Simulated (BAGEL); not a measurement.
# doublet [C2N2]+: levels of theory compared

Aim: a comparison of 5 runs (UHF/3-21G, ROHF/6-31G*, UHF/6-31G*, ROHF/cc-pVTZ, UHF/cc-pVTZ) of doublet [C2N2]+. 

The calculation is run with BAGEL 1.2.2.

3 further runs of the same task are left out: 1 that didn't finish, 2 set aside as unsound or not needed. Runs told in other sessions of the task aren't counted.

## (1) The structure to begin with

[C2N2]+ has 4 atoms, charge +1, and is taken as a doublet. SMILES of the parent species: `[C-]#[N+][N+]#[C-]`. The coordinates come from a PBE0-D4/def2-TZVP relaxation. That shape belongs to the parent species and isn't relaxed for this state.

Bond lengths: C1–N2 1.175 Å, N2–N3 1.265 Å, N3–C4 1.175 Å. Angles: C1–N2–N3 180.0°, N2–N3–C4 180.0°.

## (2) A single-point energy at UHF/3-21G (density fitting with cc-pvqz-jkfit) (run 1)

Input file input.json:

```json
{ "bagel": [

{
  "title": "molecule",
  "basis": "3-21g",
  "df_basis": "cc-pvqz-jkfit",
  "angstrom": "true",
  "geometry": [
    { "atom": "C", "xyz": [      -0.612040,       1.680100,       0.265350 ] },
    { "atom": "N", "xyz": [      -0.214170,       0.587980,       0.092870 ] },
    { "atom": "N", "xyz": [       0.214200,      -0.587980,      -0.092860 ] },
    { "atom": "C", "xyz": [       0.612010,      -1.680110,      -0.265370 ] }
  ]
},

{ "title": "uhf", "charge": 1, "nopen": 1 },

{ "title": "print", "file": "orbitals.molden", "orbitals": "true" }

]}
```

The run is started by

```console
$ BAGEL_NUM_THREADS=1 BAGEL input.json > input.out
```

Standard output:

```text
* using 1 threads per process

  ===============================================================
  ===============================================================

  *** Geometry ***

  { "atom" : "C", "xyz" : [     -1.156588,      3.174929,      0.501439 ] },
  { "atom" : "N", "xyz" : [     -0.404723,      1.111121,      0.175499 ] },
  { "atom" : "N", "xyz" : [      0.404779,     -1.111121,     -0.175480 ] },
  { "atom" : "C", "xyz" : [      1.156531,     -3.174948,     -0.501477 ] },

  Number of auxiliary basis functions:      424

  Since a DF basis is specified, we compute 2- and 3-index integrals:
    o Being stored without compression. Storage requirement is 0.004 GB

  Number of basis functions:       36
  Number of electrons      :       26

    * METHOD: MOLECULE                             0.26

  *** Open-shell HF ***

  === Nuclear Repulsion ===
    81.8066228055

      * DIIS with orbital gradients will be used.

  === UHF iteration (3-21g) ===
      0       -182.94314554          0.03367847           0.05
      1       -182.99521098          0.01743153           0.05
      2       -183.00196561          0.01140298           0.05
      3       -183.00526153          0.00235735           0.05
      4       -183.00571200          0.00029409           0.05
      5       -183.00573867          0.00014094           0.05
      6       -183.00575116          0.00007427           0.05
      7       -183.00575742          0.00002647           0.05
      8       -183.00575897          0.00000351           0.05
      9       -183.00575917          0.00000081           0.05
     10       -183.00575924          0.00000063           0.05
     11       -183.00575928          0.00000042           0.04
     12       -183.00575929          0.00000044           0.04
     13       -183.00575931          0.00000040           0.04
     14       -183.00575931          0.00000015           0.04
     15       -183.00575932          0.00000008           0.04
[... 37 lines of this table left out ...]
     53       -183.00575932          0.00000001           0.05
     54       -183.00575932          0.00000001           0.05
     55       -183.00575932          0.00000001           0.05
     56       -183.00575932          0.00000001           0.05
     57       -183.00575932          0.00000001           0.05
     58       -183.00575932          0.00000001           0.05
     59       -183.00575932          0.00000001           0.05
     60       -183.00575932          0.00000001           0.05
    * SCF iteration converged.

    * S^2 (UHF) is 0.7558

    * Permanent dipole moment:
           (    0.000158,     0.000006,     0.000042) a.u.

    * METHOD: UHF                                  3.02

    * METHOD: PRINT                                0.01

  ===============================================================
```

It took 3.6 s on 1 thread of Intel Xeon Platinum 8259CL at 2.50GHz (Skylake/Cascade Lake), shared host; peak memory 0.081 GiB.

## (3) The energy at ROHF/6-31G(d) (density fitting with cc-pvqz-jkfit, spherical functions) (run 2)

input.json: that of step 2 with these lines changed.

```diff
@@ -4,5 +4,5 @@
   "title": "molecule",
-  "basis": "3-21g",
+  "basis": "6-31gs.json",
   "df_basis": "cc-pvqz-jkfit",
-  "angstrom": "true",
+  "angstrom": true,
   "geometry": [
@@ -15,5 +15,13 @@
 
-{ "title": "uhf", "charge": 1, "nopen": 1 },
+{
+  "title": "rohf",
+  "charge": 1,
+  "nopen": 1
+},
 
-{ "title": "print", "file": "orbitals.molden", "orbitals": "true" }
+{
+  "title": "print",
+  "file": "orbitals.molden",
+  "orbitals": true
+}
```

The basis set 6-31G* is read from a file made from the Basis Set Exchange's data (not shown).

The run is started by

```console
$ BAGEL_NUM_THREADS=1 BAGEL input.json > input.out
```

Standard output:

```text
* using 1 threads per process

  ===============================================================
  ===============================================================

  *** Geometry ***

  { "atom" : "C", "xyz" : [     -1.156588,      3.174929,      0.501439 ] },
  { "atom" : "N", "xyz" : [     -0.404723,      1.111121,      0.175499 ] },
  { "atom" : "N", "xyz" : [      0.404779,     -1.111121,     -0.175480 ] },
  { "atom" : "C", "xyz" : [      1.156531,     -3.174948,     -0.501477 ] },

  Number of auxiliary basis functions:      424

  Since a DF basis is specified, we compute 2- and 3-index integrals:
    o Being stored without compression. Storage requirement is 0.011 GB

  Number of basis functions:       56
  Number of electrons      :       26

    * METHOD: MOLECULE                             0.21

  *** Open-shell HF ***

  === Nuclear Repulsion ===
    81.8066228055

      * DIIS with orbital gradients will be used.

  === ROHF iteration (6-31gs.json) ===
      0       -183.89377748          0.03420850           0.06
      1       -183.93544925          0.03504598           0.06
      2       -183.94175605          0.03428942           0.06
      3       -183.98796804          0.00244096           0.06
      4       -183.98910841          0.00026028           0.06
      5       -183.98935150          0.00005495           0.07
      6       -183.98936975          0.00001810           0.07
      7       -183.98937142          0.00003550           0.06
      8       -183.98937104          0.00002288           0.06
      9       -183.98937091          0.00000556           0.06
     10       -183.98937097          0.00000242           0.07
     11       -183.98937099          0.00000192           0.08
     12       -183.98937098          0.00000166           0.08
     13       -183.98937098          0.00000038           0.08
     14       -183.98937098          0.00000035           0.08
     15       -183.98937098          0.00000037           0.08
     16       -183.98937098          0.00000040           0.08
     17       -183.98937098          0.00000035           0.08
     18       -183.98937098          0.00000021           0.09
     19       -183.98937098          0.00000010           0.08
     20       -183.98937098          0.00000008           0.08
     21       -183.98937098          0.00000003           0.08
     22       -183.98937098          0.00000001           0.08
    * SCF iteration converged.

    * S^2 (ROHF) is 0.7500

    * Permanent dipole moment:
           (    0.000036,    -0.000022,     0.000009) a.u.

    * METHOD: ROHF                                 1.79

    * METHOD: PRINT                                0.01

  ===============================================================
```

Run time: 2.3 s. Hardware: 1 thread of Intel Xeon Platinum 8259CL at 2.50GHz (Skylake/Cascade Lake), shared host; peak memory 0.081 GiB.

## (4) A single-point energy at UHF/6-31G(d) (density fitting with cc-pvqz-jkfit, spherical functions) (run 3)

Input file hf.json:

```json
{ "bagel": [

{
  "title": "molecule",
  "basis": "6-31gs.json",
  "df_basis": "cc-pvqz-jkfit",
  "angstrom": true,
  "geometry": [
    { "atom": "C", "xyz": [   -0.612040,    1.680100,    0.265350 ] },
    { "atom": "N", "xyz": [   -0.214170,    0.587980,    0.092870 ] },
    { "atom": "N", "xyz": [    0.214200,   -0.587980,   -0.092860 ] },
    { "atom": "C", "xyz": [    0.612010,   -1.680110,   -0.265370 ] }
  ]
},
{
  "title": "uhf",
  "charge": 1,
  "nopen": 1
},
{
  "title": "print",
  "file": "orbitals.molden",
  "orbitals": true
}

]}
```

The basis set 6-31G* is read from a file made from the Basis Set Exchange's data (not shown).

The run is started by

```console
$ BAGEL_NUM_THREADS=1 BAGEL hf.json > hf.out
```

Standard output:

```text
* using 1 threads per process

  ===============================================================
  ===============================================================

  *** Geometry ***

  { "atom" : "C", "xyz" : [     -1.156588,      3.174929,      0.501439 ] },
  { "atom" : "N", "xyz" : [     -0.404723,      1.111121,      0.175499 ] },
  { "atom" : "N", "xyz" : [      0.404779,     -1.111121,     -0.175480 ] },
  { "atom" : "C", "xyz" : [      1.156531,     -3.174948,     -0.501477 ] },

  Number of auxiliary basis functions:      424

  Since a DF basis is specified, we compute 2- and 3-index integrals:
    o Being stored without compression. Storage requirement is 0.011 GB

  Number of basis functions:       56
  Number of electrons      :       26

    * METHOD: MOLECULE                             0.31

  *** Open-shell HF ***

  === Nuclear Repulsion ===
    81.8066228055

      * DIIS with orbital gradients will be used.

  === UHF iteration (6-31gs.json) ===
      0       -183.89377748          0.03420850           0.11
      1       -183.94536754          0.03465165           0.08
      2       -183.95097669          0.03419485           0.08
      3       -183.99791755          0.00230213           0.08
      4       -183.99951623          0.00033595           0.08
      5       -183.99983594          0.00015105           0.08
      6       -184.00011860          0.00009009           0.08
      7       -184.00030697          0.00007128           0.08
      8       -184.00042330          0.00008019           0.08
      9       -184.00042127          0.00007736           0.08
     10       -184.00043084          0.00005381           0.08
     11       -184.00051925          0.00004649           0.08
     12       -184.00052159          0.00002510           0.08
     13       -184.00052319          0.00000930           0.08
     14       -184.00052321          0.00000303           0.08
     15       -184.00052316          0.00000217           0.08
     16       -184.00052321          0.00000208           0.07
     17       -184.00052319          0.00000215           0.07
     18       -184.00052321          0.00000197           0.08
     19       -184.00052314          0.00000165           0.08
     20       -184.00052315          0.00000195           0.08
     21       -184.00052317          0.00000161           0.09
     22       -184.00052317          0.00000138           0.08
     23       -184.00052320          0.00000087           0.08
     24       -184.00052320          0.00000060           0.08
     25       -184.00052321          0.00000041           0.08
     26       -184.00052321          0.00000038           0.08
     27       -184.00052321          0.00000009           0.08
     28       -184.00052321          0.00000007           0.08
     29       -184.00052321          0.00000003           0.08
     30       -184.00052321          0.00000004           0.08
     31       -184.00052321          0.00000002           0.08
     32       -184.00052321          0.00000002           0.08
     33       -184.00052321          0.00000002           0.08
     34       -184.00052321          0.00000002           0.09
     35       -184.00052321          0.00000002           0.09
     36       -184.00052321          0.00000002           0.09
     37       -184.00052321          0.00000002           0.09
     38       -184.00052321          0.00000002           0.09
     39       -184.00052321          0.00000001           0.10
    * SCF iteration converged.

    * S^2 (UHF) is 0.8259

    * Permanent dipole moment:
           (    0.000032,    -0.000005,     0.000012) a.u.

    * METHOD: UHF                                  3.45

    * METHOD: PRINT                                0.02

  ===============================================================
```

Wall time 4.2 s (1 thread of Intel Xeon Platinum 8259CL at 2.50GHz (Skylake/Cascade Lake), shared host); peak memory 0.081 GiB.

Run 4 isn't shown in full; the table further down has it.

## (5) The energy at UHF/cc-pVTZ (density fitting with cc-pvqz-jkfit) (run 5)

Input file hf.json:

```json
{ "bagel": [

{
  "title": "molecule",
  "basis": "cc-pvtz.json",
  "df_basis": "cc-pvqz-jkfit",
  "angstrom": "true",
  "geometry": [
    { "atom": "C", "xyz": [      -0.612040,       1.680100,       0.265350 ] },
    { "atom": "N", "xyz": [      -0.214170,       0.587980,       0.092870 ] },
    { "atom": "N", "xyz": [       0.214200,      -0.587980,      -0.092860 ] },
    { "atom": "C", "xyz": [       0.612010,      -1.680110,      -0.265370 ] }
  ]
},

{
  "title": "uhf",
  "charge": 1,
  "nopen": 1
},

{
  "title": "print",
  "file": "orbitals.molden",
  "orbitals": "true"
}

]}
```

The basis set cc-pVTZ is read from a file made from the Basis Set Exchange's data (not shown).

The run is started by

```console
$ BAGEL_NUM_THREADS=1 BAGEL hf.json > hf.out
```

Standard output:

```text
* using 1 threads per process

  ===============================================================
  ===============================================================

  *** Geometry ***

  { "atom" : "C", "xyz" : [     -1.156588,      3.174929,      0.501439 ] },
  { "atom" : "N", "xyz" : [     -0.404723,      1.111121,      0.175499 ] },
  { "atom" : "N", "xyz" : [      0.404779,     -1.111121,     -0.175480 ] },
  { "atom" : "C", "xyz" : [      1.156531,     -3.174948,     -0.501477 ] },

  Number of auxiliary basis functions:      424

  Since a DF basis is specified, we compute 2- and 3-index integrals:
    o Being stored without compression. Storage requirement is 0.049 GB

  Number of basis functions:      120
  Number of electrons      :       26

    * METHOD: MOLECULE                             0.48

  *** Open-shell HF ***

  === Nuclear Repulsion ===
    81.8066228055

      * DIIS with orbital gradients will be used.

  === UHF iteration (cc-pvtz.json) ===
      0       -183.97160066          0.01856005           0.22
      1       -184.03081489          0.01625953           0.23
      2       -184.03773213          0.01616072           0.23
      3       -184.05925115          0.00146187           0.22
      4       -184.06091393          0.00020860           0.23
      5       -184.06124393          0.00010314           0.23
      6       -184.06151656          0.00006429           0.24
      7       -184.06170372          0.00005107           0.25
      8       -184.06183000          0.00005471           0.25
      9       -184.06183467          0.00004244           0.24
     10       -184.06188850          0.00004858           0.23
     11       -184.06193775          0.00001737           0.24
     12       -184.06194528          0.00001195           0.21
     13       -184.06194524          0.00000469           0.20
     14       -184.06194530          0.00000327           0.20
     15       -184.06194527          0.00000387           0.21
     16       -184.06194522          0.00000355           0.23
     17       -184.06194520          0.00000161           0.22
     18       -184.06194524          0.00000050           0.22
     19       -184.06194524          0.00000025           0.22
     20       -184.06194524          0.00000010           0.22
     21       -184.06194524          0.00000014           0.21
     22       -184.06194524          0.00000007           0.22
     23       -184.06194524          0.00000004           0.21
     24       -184.06194524          0.00000004           0.22
     25       -184.06194524          0.00000004           0.22
     26       -184.06194524          0.00000004           0.22
     27       -184.06194524          0.00000003           0.21
     28       -184.06194524          0.00000003           0.22
     29       -184.06194524          0.00000003           0.22
     30       -184.06194524          0.00000005           0.22
     31       -184.06194524          0.00000004           0.22
     32       -184.06194524          0.00000004           0.23
     33       -184.06194524          0.00000004           0.22
     34       -184.06194524          0.00000004           0.23
     35       -184.06194524          0.00000004           0.22
     36       -184.06194524          0.00000004           0.22
     37       -184.06194524          0.00000004           0.22
     38       -184.06194524          0.00000004           0.22
     39       -184.06194524          0.00000003           0.22
     40       -184.06194524          0.00000001           0.22
    * SCF iteration converged.

    * S^2 (UHF) is 0.8324

    * Permanent dipole moment:
           (    0.000027,    -0.000003,     0.000011) a.u.

    * METHOD: UHF                                  9.38

    * METHOD: PRINT                                0.06

  ===============================================================
```

Run time: 11 s. Hardware: 1 thread of Intel Xeon Platinum 8259CL at 2.50GHz (Skylake/Cascade Lake), shared host; peak memory 0.13 GiB.

## (6) All runs side by side

```csv
run,level,energy (Eh),⟨S²⟩,wall time
1,UHF/3-21G (density fitting with cc-pvqz-jkfit),-183.005759,0.756,3.6 s
2,"ROHF/6-31G* (density fitting with cc-pvqz-jkfit, spherical functions)",-183.989371,0.750,2.3 s
3,"UHF/6-31G* (density fitting with cc-pvqz-jkfit, spherical functions)",-184.000523,0.826,4.2 s
4,ROHF/cc-pVTZ (density fitting with cc-pvqz-jkfit),-184.049756,0.750,7.2 s
5,UHF/cc-pVTZ (density fitting with cc-pvqz-jkfit),-184.061945,0.832,11 s
```

## (7) Outcome

```
           quantity          value
run 5: total energy  -184.06195 Eh
        run 5: ⟨S²⟩          0.832
```

**Reading.** All runs together took 28 s, the longest 11 s.
